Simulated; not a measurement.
Spin states of BH ([BH]). Each multiplicity (1, 3) was relaxed separately, from its own frozen-core CCSD(T)/cc-pVTZ geometry; that of the singlet:

```xyz
2

B      0.6176    -0.0089     0.0007
H     -0.6176     0.0089    -0.0007
```

Charge 0. Energies are electronic, without zero-point terms. Runs at multiplicity 5 are not shown (unconverged, doubtful or too high), so this orders the listed states alone. The multiplicity alone is fixed; the spatial state is the one that the search reached.

Task: Give the order of the spin states from frozen-core full CI/cc-pVTZ (restricted for the singlet, unrestricted otherwise).

Result: Singlet < triplet. The singlet lies lowest; the triplet follows 30.4 kcal/mol above it.

| state | ΔE (kcal/mol) | <S²> of the reference | point group | bonding | Hessian |
|---|---|---|---|---|---|
| singlet | 0.0 | 0.00 | C∞v | same bonds | minimum |
| triplet | 30.4 | 2.00 | C∞v | same bonds | minimum |

- singlet: Bonds (Å): B1–H2 1.235.
- triplet: Bond lengths (Å): B1–H2 1.194.

Full CI is exact only within this basis and frozen core, and gives the lowest state of the symmetry of its starting determinant.
